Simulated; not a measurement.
C5H8 can be A, `CC=C1CC1`, or B, `CC#CCC`.

Calculated with an electronic-structure code (gas phase, PBE0-D4/def2-TZVP geometries, no zero-point term in ΔE). CCSD(T)/CBS is the MP2 limit (def2-TZVPP, def2-QZVPP) plus CCSD(T) − MP2 in def2-TZVPP, frozen cores. Functionals use def2-TZVPP. B3LYP here is the variant with VWN-RPA as its local correlation; programs differ in this.

A:

Z-matrix (Å, degrees):
```
C
C 1 1.492
H 1 1.095 2 111.1
H 1 1.095 2 111.1 3 118.6
H 1 1.091 2 111.1 3 -120.7
C 2 1.317 1 124.4 3 120.5
H 2 1.088 1 117.2 3 -59.5
C 6 1.456 2 148.9 1 -180.0
C 6 1.459 2 147.8 1 -0.0
H 8 1.086 6 118.9 2 -73.7
H 8 1.086 6 118.9 2 73.6
H 9 1.086 6 118.9 2 73.7
H 9 1.086 6 118.9 2 -73.7
```

B:

```xyz
13

C     1.9446    0.4919    1.8653
C     0.8331    0.0735    1.0316
C    -0.0896   -0.2770    0.3447
C    -1.1973   -0.6814   -0.5074
C    -1.2338    0.0722   -1.8342
H     1.5909    0.9785    2.7779
H     2.5874    1.2004    1.3365
H     2.5599   -0.3625    2.1588
H    -1.1299   -1.7584   -0.6958
H    -2.1386   -0.5270    0.0313
H    -1.3326    1.1462   -1.6669
H    -0.3157   -0.0955   -2.4001
H    -2.0782   -0.2608   -2.4415
```

Q: Which is lower in electronic energy at CCSD(T)/CBS, and by how much? (An estimate is asked.)

A: Computed: B, by 8.4 kcal/mol.

Q: Give E(B) − E(A) in kcal/mol with ωB97M-V, HF/def2-TZVPP, B3LYP-D4, MP2/def2-TZVPP, PBE-D4, r2SCAN-D4, B3LYP. (Estimate.)

A: Computed: ωB97M-V -6.1, HF/def2-TZVPP -11.8, B3LYP-D4 -7.3, MP2/def2-TZVPP -9.1, PBE-D4 -3.0, r2SCAN-D4 -4.2, B3LYP -8.1. None reverses the order clearly.

Largest T1 diagnostic: 0.010.

In def2-TZVPP, CCSD(T) changes the Hartree–Fock value by +3.7 kcal/mol (the triples alone add +0.3 kcal/mol) and MP2 changes it by +2.7 kcal/mol. The D4 term adds +0.8 kcal/mol with B3LYP and +0.4 kcal/mol with PBE0; it sums over pairs of atoms, weighted by their polarisabilities, and B3LYP, whose exchange is more repulsive, gets the larger term.

Wall times of runs on species here (13 atoms): PBE0-D4/def2-TZVPP single point (2 runs), 1.4 to 2.1 s each; r2SCAN-D4/def2-TZVPP single point (2 runs), 2.2 to 3.3 s each; B97M-V/def2-TZVPP single point, 5.5 s; wB97M-V/def2-TZVPP single point (2 runs), 7 s each; MP2/def2-QZVPP single point (2 runs), 20 s each; PBE0-D4/def2-TZVP vibrational analysis, 2.7 min. They ran on 4 threads of Intel Xeon 6975P-C or Intel Xeon Platinum 8488C. The hosts were shared, and the program was a development build.
